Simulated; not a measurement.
Reaction: C2H4N (SMILES [N]1CC1, doublet) → C2H4N (SMILES [CH]1CN1, doublet)
Each species at its own B3LYP-D3(BJ)/def2-TZVP minimum.

Property: isomerisation energy (electronic), in kcal/mol. Open shells are spin-unrestricted; no spin-orbit coupling. CBS(X,Y): correlation extrapolated as X^-3, Hartree-Fock from the larger set. A bracket is a step between two methods taken in the basis named. Functionals run without relativity, which enters their misses. Double hybrids freeze cores in their MP2 part. '+ core + X2C': CCSD(T) terms for core correlation (cc-pwCVTZ) and scalar relativity (cc-pVTZ-DK).

CCSD(T)/CBS(cc-pVTZ,cc-pVQZ) + [CCSDT(Q) - CCSD(T)]/cc-pVDZ + core + X2C gives 10.6 kcal/mol.

Question: How far off this value is PBE/def2-TZVPD, in which direction, and which of these levels come nearer: r2SCAN/def2-TZVPD, B3LYP/def2-TZVPD, B2PLYP/def2-TZVPD, CCSD(T)/CBS(cc-pVTZ,cc-pVQZ) + core + X2C?

Answer: PBE gives 9.9 kcal/mol, 0.7 kcal/mol below it. Differences of the others: r2SCAN/def2-TZVPD 1.2; B3LYP/def2-TZVPD 0.8; B2PLYP/def2-TZVPD 0.3; CCSD(T)/CBS(cc-pVTZ,cc-pVQZ) + core + X2C 0.1 kcal/mol. Nearer than PBE: B2PLYP/def2-TZVPD, CCSD(T)/CBS(cc-pVTZ,cc-pVQZ) + core + X2C.
